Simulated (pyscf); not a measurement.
# Substitution at O: HO–Si(F)(F)–F + F–CH•–F -> F–CH(F)–O–Si(F)(F)–F + H atom (H•)

Gas phase, doublet surface, charge 0. Bonds broken: O5–H6. Bonds formed: O5–C8. Single points on ωB97X-D3(BJ)/def2-SVP structures (PySCF, gas phase).

Transition state (Å):

```xyz
10

F     -1.1090    -0.4993     2.1675
Si    -1.4350    -0.2548     0.6227
F     -1.1336    -1.6351    -0.1449
F     -3.0000     0.0246     0.4493
O     -0.4562     0.8798    -0.1133
H     -0.9566     1.7506     0.6655
F      1.6077    -0.3749    -0.6683
C      0.6551     0.2491    -1.3311
F      1.1047     1.3461    -1.8944
H      0.0954    -0.4078    -2.0117
```

One imaginary mode, 1748i cm⁻¹; descent along it reached the two sides named.

```tsv
bond	change	reactant side (Å)	saddle	product side
O5–H6	breaks	0.966	1.271	3.8
O5–C8	forms	3.6	1.765	1.365
```

Electronic energies relative to the separated reactants (eV):

```csv
level,barrier,reaction energy,reverse barrier
ωB97X-D3(BJ)/def2-TZVP,2.30,+0.53,1.77
PBE/def2-TZVP,1.75,+0.63,1.13
r²SCAN/def2-TZVP,1.90,+0.66,1.24
B3LYP-D3(BJ)/def2-TZVP,2.08,+0.72,1.36
PBE0-D3(BJ)/def2-TZVP,2.06,+0.55,1.51
M06-2X/def2-TZVP,2.22,+0.49,1.73
ωB97M-D3(BJ)/def2-TZVP,2.23,+0.56,1.67
HF/def2-TZVP,3.37,+0.60,2.76
```

With ωB97M-D3(BJ)/def2-TZVP energies and thermal terms (ideal gas, 1 atm, RRHO with modes under 100 cm⁻¹ raised to 100, one conformer, R ln 2 for chiral ones without a mode under 150 cm⁻¹), in eV:

```json
[
 {"T (K)": "298", "ΔH‡": "2.09", "ΔG‡": "2.66", "ΔH": "+0.45", "ΔG": "+0.72"},
 {"T (K)": "600", "ΔH‡": "2.12", "ΔG‡": "3.22", "ΔH": "+0.49", "ΔG": "+0.97"},
 {"T (K)": "900", "ΔH‡": "2.16", "ΔG‡": "3.76", "ΔH": "+0.54", "ΔG": "+1.20"},
 {"T (K)": "1200", "ΔH‡": "2.21", "ΔG‡": "4.28", "ΔH": "+0.60", "ΔG": "+1.41"}
]
```

This is the saddle that the search found; another between the same sides may lie lower. The angle at the attacked O is 156°.
